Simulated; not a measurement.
Job for the program: R-B3LYP/def2-TZVPPD on CH3F (SMILES CF) with ghost functions, monomers drawn apart or pushed together. Files ending in .json are basis or fitting sets from the Basis Set Exchange.

Input:
```yaml
crystal:
  periodic: [false, false, false]
  atoms:
    - {symbol: C, position_ang: [-0.52350377, 0.49054430, 0.50435920]}
    - {symbol: F, position_ang: [-0.42282159, -0.84566918, 0.87486186]}
    - {symbol: H, position_ang: [0.28095911, 1.04886373, 0.98411384]}
    - {symbol: H, position_ang: [-0.43575134, 0.55976037, -0.58044856]}
    - {symbol: H, position_ang: [-1.49080586, 0.87315133, 0.83072976]}
basis:
  gaussian:
    orbitals: def2-TZVPPD.json
    ghost_atoms:
      - {symbol: C, position_ang: [-0.67358307, 0.30039374, 3.85233599]}
      - {symbol: C, position_ang: [0.74134587, -0.27057014, 3.83452008]}
      - {symbol: H, position_ang: [-1.04837565, 0.40545783, 4.87248417]}
      - {symbol: H, position_ang: [-1.36292465, -0.34628065, 3.30726509]}
      - {symbol: H, position_ang: [-0.70964039, 1.28866861, 3.38818415]}
      - {symbol: H, position_ang: [1.44300158, 0.38551337, 4.35394515]}
      - {symbol: H, position_ang: [1.09839219, -0.40651164, 2.81258126]}
      - {symbol: H, position_ang: [0.77838668, -1.24626382, 4.32295713]}
hamiltonian:
  xc: {name: B3LYP}
scf: {lower_state_search: off}
```

Output:

```
WARN dft: RAYON_NUM_THREADS=1 ignored (pool sized by the plan → 1); use --threads N
Functional definition: B3LYP
these checks for a lower state are left out or cut short: stability, starts, cluster_reference, orbital_swaps, neighbouring_geometries, increment
integrals: 0.20 GiB planned
1172 factors; their error is unknown
mean field: 1.92 GiB planned
mean field evaluation 1: about -3801.8533 eV, gradient 3.5e1 eV
mean field evaluation 2: about -3801.3657 eV, gradient 3.9e1 eV
mean field evaluation 4: about -3804.4231 eV, gradient 2.2e0 eV
mean field evaluation 8: about -3804.4299 eV, gradient 1.9e-2 eV
mean field evaluation 16: about -3804.4227 eV, gradient 2.2e-6 eV
mean field -3804.42272094 eV, -139.8099562643 hartree, gradient 3.1e-6 eV, S^2 0.000000; 0 other end points of the search recorded, 0 dependent functions left out
reference -3804.42293519 eV, -139.8099641377 hartree; 9, 9 occupied and 295, 295 virtual orbitals, 1172 factors
Total energy: -3804.42293519 eV, -139.8099641377 hartree
Checks for a lower state left out: stability, starts, cluster_reference, orbital_swaps, neighbouring_geometries, increment
```

The calculation finished and met its thresholds.

Cost: about 6 core-seconds (a rough figure).
